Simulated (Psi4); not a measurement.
# U-r2SCAN/aug-cc-pVDZ run of CH5Si (SMILES C[SiH2])

What is the vertical doublet–quartet gap of CH5Si at U-r2SCAN/aug-cc-pVDZ? Input form: a Python script.

The calculation is run with Psi4 1.11.

1 further run of the same task is left out (it didn't finish).

## (1) The structure to begin with

CH5Si: 7 atoms, total charge 0, spin state doublet. As SMILES, `C[SiH2]`. Geometry: relaxed at PBE0-D4/def2-TZVP.

Bond lengths: C1–Si2 1.875 Å, C1–H3 1.094 Å, C1–H4 1.092 Å, C1–H5 1.092 Å, Si2–H6 1.491 Å, Si2–H7 1.490 Å. Angles: C1–Si2–H6 111.8°, C1–Si2–H7 111.8°, Si2–C1–H3 110.5°, Si2–C1–H4 110.8°, Si2–C1–H5 110.8°, H6–Si2–H7 109.5°, H3–C1–H4 108.1°, H3–C1–H5 108.2°, H4–C1–H5 108.3°.

## (2) Energy and forces at U-r2SCAN/aug-cc-pVDZ

ch5si.py

```python
import psi4

psi4.set_memory(2200000000)
psi4.set_num_threads(1)
psi4.core.set_output_file('ch5si.out', False)

geom = psi4.geometry("""
0 2
C
Si 1 1.87494
H 1 1.094317 2 110.52863
H 1 1.091743 3 108.14509 2 -121.48438
H 1 1.091674 4 108.25734 3 116.95988
H 2 1.490529 1 111.77425 5 -58.24645
H 2 1.490422 6 109.46142 1 124.39949
symmetry c1
no_reorient
no_com
""")

options = {'reference': 'uks', 'puream': True, 'e_convergence': 1e-09, 'd_convergence': 1e-08, 'scf_type': 'pk', 'dft_radial_points': 99, 'dft_spherical_points': 590, 'maxiter': 100}
psi4.set_options(options)

result, w = psi4.gradient("r2scan/aug-cc-pVDZ", molecule=geom, return_wfn=True)
psi4.oeprop(w, "WIBERG_LOWDIN_INDICES", "LOWDIN_CHARGES", "QUADRUPOLE")
print('gradient / Eh bohr^-1')
print(result.np.round(6))
print(f'energy = {w.energy():.10f} Eh')
for k, v in sorted(psi4.core.scalar_variables().items()):
    print(f'{k:45s} {v:18.10f}')
```

Launch:

```bash
$ python ch5si.py
```

ch5si.out:

```text
[...]
  Running in c1 symmetry.
[...]
  Nuclear repulsion =   55.683071782465383
[...]
  Multiplicity = 2
[...]
  Nalpha       = 13
  Nbeta        = 12
[...]
    Number of basis functions: 95
[...]
   @UKS iter   1:  -330.15889409907788   -2.00791e-01   8.32108e-03 ADIIS/DIIS
[...]
   @UKS iter  12:  -330.49921660268359   -4.71800e-12   5.52557e-09 DIIS
[...]
   @S^2 Observed:                7.542133574E-01
[...]
    Orbital Energies [Eh]
    ---------------------
    Alpha Occupied:
       1A    -65.844800     2A    -10.041738     3A     -5.209970
       4A     -3.556035     5A     -3.551118     6A     -3.550853
       7A     -0.676608     8A     -0.481076     9A     -0.387032
      10A     -0.385007    11A     -0.312448    12A     -0.307798
      13A     -0.189648
    Alpha Virtual:
      14A     -0.002494    15A      0.022028    16A      0.033052
      17A      0.038568    18A      0.045767    19A      0.045943
      20A      0.069735    21A      0.078878    22A      0.086680
      23A      0.093558    24A      0.097774    25A      0.104590
[...]
  @UKS Final Energy:  -330.49921660268359
   => Energetics <=
    Nuclear Repulsion Energy =             55.6830717824653831
    One-Electron Energy =                -565.5962474628533982
    Two-Electron Energy =                 207.5296559200274658
    DFT Exchange-Correlation Energy =     -28.1156968423230964
    Empirical Dispersion Energy =           0.0000000000000000
    VV10 Nonlocal Energy =                  0.0000000000000000
    Total Energy =                       -330.4992166026835889
[...]
  -Total Gradient:
     Atom            X                  Y                   Z
    ------   -----------------  -----------------  -----------------
       1       -0.000047104742     0.000666132861    -0.000026624503
       2        0.000035455353     0.002429797611    -0.003082533224
       3        0.000006616814    -0.004249056597     0.001906848655
       4       -0.003615810788     0.002006066763     0.002128308783
       5        0.003649354960     0.002026760482     0.002141256815
       6        0.003149936902    -0.001351716469    -0.001562996030
       7       -0.003178424051    -0.001375032482    -0.001572245244
[...]
 Multipole Moments:
 ------------------------------------------------------------------------------------
     Multipole            Electronic (a.u.)      Nuclear  (a.u.)        Total (a.u.)
 ------------------------------------------------------------------------------------
 L = 1.  Multiply by 2.5417464519 to convert [e a0] to [Debye]
 Dipole X            :          0.0021023           -0.0019663            0.0001361
 Dipole Y            :         -1.0964390            1.1039403            0.0075013
 Dipole Z            :          2.0018088           -2.3714353           -0.3696264
 Magnitude           :                                                    0.3697026
 L = 2.  Multiply by 1.3450342976 to convert [e a0^2] to [Debye ang]
 Quadrupole XX       :        -32.8382503           16.1657401          -16.6725102
 Quadrupole XY       :         -0.0126090            0.0130643            0.0004553
[...]
```

Standard output:

```text
gradient / Eh bohr^-1
[[-4.700e-05  6.660e-04 -2.700e-05]
 [ 3.500e-05  2.430e-03 -3.083e-03]
 [ 7.000e-06 -4.249e-03  1.907e-03]
 [-3.616e-03  2.006e-03  2.128e-03]
 [ 3.649e-03  2.027e-03  2.141e-03]
 [ 3.150e-03 -1.352e-03 -1.563e-03]
 [-3.178e-03 -1.375e-03 -1.572e-03]]
energy = -330.4992166027 Eh
CURRENT ENERGY                                   -330.4992166027
CURRENT REFERENCE ENERGY                         -330.4992166027
DD SOLVATION ENERGY                                 0.0000000000
DFT FUNCTIONAL TOTAL ENERGY                      -330.4992166027
DFT TOTAL ENERGY                                 -330.4992166027
DFT VV10 ENERGY                                     0.0000000000
DFT XC ENERGY                                     -28.1156968423
GRID ELECTRONS ALPHA                               13.0000004280
GRID ELECTRONS BETA                                12.0000000634
GRID ELECTRONS TOTAL                               25.0000004914
NUCLEAR REPULSION ENERGY                           55.6830717825
ONE-ELECTRON ENERGY                              -565.5962474629
PCM POLARIZATION ENERGY                             0.0000000000
PE ENERGY                                           0.0000000000
SCF ITERATION ENERGY                             -330.4992166027
SCF ITERATIONS                                     12.0000000000
SCF TOTAL ENERGY                                 -330.4992166027
TWO-ELECTRON ENERGY                               207.5296559200
XC GRID RADIAL POINTS                              99.0000000000
XC GRID SPHERICAL POINTS                          590.0000000000
XC GRID TOTAL POINTS                           393153.0000000000
```

Run time: 2 min. Hardware: 1 thread of Intel Xeon Platinum 8259CL at 2.50GHz (Skylake/Cascade Lake), shared host; peak memory 1.4 GiB.

## (3) The quartet: a single-point energy at U-r2SCAN/aug-cc-pVDZ

ch5si.py

```python
import psi4

psi4.set_memory('2200 MB')
psi4.set_num_threads(1)
psi4.core.set_output_file('ch5si.out', False)

molecule = psi4.geometry("""
0 4
C
Si 1 1.87494
H 1 1.094317 2 110.52863
H 1 1.091743 3 108.14509 2 -121.48438
H 1 1.091674 4 108.25734 3 116.95988
H 2 1.490529 1 111.77425 5 -58.24645
H 2 1.490422 6 109.46142 1 124.39949
symmetry c1
""")

psi4.set_options({
    'reference': 'uks',
    'puream': True,
    'e_convergence': 1e-09,
    'd_convergence': 1e-08,
    'scf_type': 'pk',
    'dft_radial_points': 99,
    'dft_spherical_points': 590,
    'maxiter': 100,
})

e, wfn = psi4.energy("r2scan/aug-cc-pVDZ", return_wfn=True)
psi4.oeprop(wfn, "MAYER_INDICES", "QUADRUPOLE", "WIBERG_LOWDIN_INDICES", title="R2SCAN")
print('E =', round(e, 9))
for k, v in sorted(psi4.core.scalar_variables().items()):
    print(f'{k:45s} {v:18.10f}')
```

Launch:

```bash
$ python ch5si.py
```

ch5si.out:

```text
[...]
  Running in c1 symmetry.
[...]
  Nuclear repulsion =   55.683071782465383
[...]
  Multiplicity = 4
[...]
  Nalpha       = 14
  Nbeta        = 11
[...]
    Number of basis functions: 95
[...]
   @UKS iter   1:  -329.74909482531115    2.09008e-01   9.30670e-03 DIIS/ADIIS
[...]
   @UKS iter  18:  -330.21936817478502   -4.09273e-12   4.56029e-09 DIIS
[...]
   @S^2 Observed:                3.756217636E+00
[...]
    Orbital Energies [Eh]
    ---------------------
    Alpha Occupied:
       1A    -65.933337     2A    -10.141932     3A     -5.293946
       4A     -3.640580     5A     -3.638267     6A     -3.633296
       7A     -0.781090     8A     -0.563440     9A     -0.467737
      10A     -0.463640    11A     -0.424506    12A     -0.379365
      13A     -0.244529    14A     -0.074365
    Alpha Virtual:
      15A     -0.027104    16A     -0.019178    17A     -0.017681
      18A     -0.012036    19A     -0.011351    20A      0.017463
      21A      0.032529    22A      0.041933    23A      0.043053
      24A      0.044536    25A      0.048336    26A      0.076238
[...]
  @UKS Final Energy:  -330.21936817478502
   => Energetics <=
    Nuclear Repulsion Energy =             55.6830717824653831
    One-Electron Energy =                -563.4633846786578033
    Two-Electron Energy =                 205.5352396517596958
    DFT Exchange-Correlation Energy =     -27.9742949303523183
    Empirical Dispersion Energy =           0.0000000000000000
    VV10 Nonlocal Energy =                  0.0000000000000000
    Total Energy =                       -330.2193681747850178
[...]
 Multipole Moments:
 ------------------------------------------------------------------------------------
     Multipole            Electronic (a.u.)      Nuclear  (a.u.)        Total (a.u.)
 ------------------------------------------------------------------------------------
 L = 1.  Multiply by 2.5417464519 to convert [e a0] to [Debye]
 Dipole X            :          0.0015166           -0.0019663           -0.0004496
 Dipole Y            :         -1.0346470            1.1039403            0.0692933
 Dipole Z            :          2.6490930           -2.3714353            0.2776577
 Magnitude           :                                                    0.2861740
 L = 2.  Multiply by 1.3450342976 to convert [e a0^2] to [Debye ang]
 Quadrupole XX       :        -38.5959437           16.1657401          -22.4302036
 Quadrupole XY       :         -0.0130799            0.0130643           -0.0000156
[...]
```

On the terminal:

```text
E = -330.219368175
CURRENT ENERGY                                   -330.2193681748
CURRENT REFERENCE ENERGY                         -330.2193681748
DD SOLVATION ENERGY                                 0.0000000000
DFT FUNCTIONAL TOTAL ENERGY                      -330.2193681748
DFT TOTAL ENERGY                                 -330.2193681748
DFT VV10 ENERGY                                     0.0000000000
DFT XC ENERGY                                     -27.9742949304
GRID ELECTRONS ALPHA                               14.0000148812
GRID ELECTRONS BETA                                11.0000000779
GRID ELECTRONS TOTAL                               25.0000149591
NUCLEAR REPULSION ENERGY                           55.6830717825
ONE-ELECTRON ENERGY                              -563.4633846787
PCM POLARIZATION ENERGY                             0.0000000000
PE ENERGY                                           0.0000000000
SCF ITERATION ENERGY                             -330.2193681748
SCF ITERATIONS                                     18.0000000000
SCF TOTAL ENERGY                                 -330.2193681748
TWO-ELECTRON ENERGY                               205.5352396518
XC GRID RADIAL POINTS                              99.0000000000
XC GRID SPHERICAL POINTS                          590.0000000000
XC GRID TOTAL POINTS                           393157.0000000000
```

It took 2.2 min on 1 thread of Intel Xeon Platinum 8259CL at 2.50GHz (Skylake/Cascade Lake), shared host; peak memory 1.4 GiB.

## (4) Summary of results

Level: U-r2SCAN/aug-cc-pVDZ.

| quantity | value |
| --- | --- |
| doublet: total energy | -330.49922 Eh |
| doublet: dipole moment | 0.94 D |
| doublet: HOMO energy (highest over α and β) | -5.16 eV |
| doublet: LUMO energy (lowest over α and β) | -2.56 eV |
| doublet: ⟨S²⟩ | 0.754 |
| doublet: largest force on an atom | 0.241 eV/Å |
| quartet: total energy | -330.21937 Eh |
| quartet: dipole moment | 0.73 D |
| quartet: HOMO energy (highest over α and β) | -2.02 eV |
| quartet: ⟨S²⟩ | 3.756 |
| vertical energy of the quartet above the doublet | 7.615 eV |

At this shape the quartet lies 7.62 eV (176 kcal/mol) above the doublet.
